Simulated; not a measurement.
GaS (P6₃/mmc, No. 194), treated with PBE (PAW).

Numerical settings: plane-wave cutoff 500 eV, 12×12×4 k mesh (along the axes of the cell as run), gaussian smearing 0.02 eV, scalar-relativistic PAW data made under PBE.

Computed at the level's own relaxed cell.

Estimate the equilibrium volume per atom, lattice constant a and lattice parameter c that the calculation returns.


- equilibrium volume per atom: 25.36 Å³/atom
- lattice constant a: 3.630 Å
- lattice parameter c: 17.779 Å

Note: the volume lies 18 % above that of the published cell; the cell has widely spaced layers and the level no dispersion term, so their spacing and the moduli can rest on weak binding.

Cost on a shared machine: roughly 10 core-minutes.

The program is a quantum-chemistry and plane-wave code.
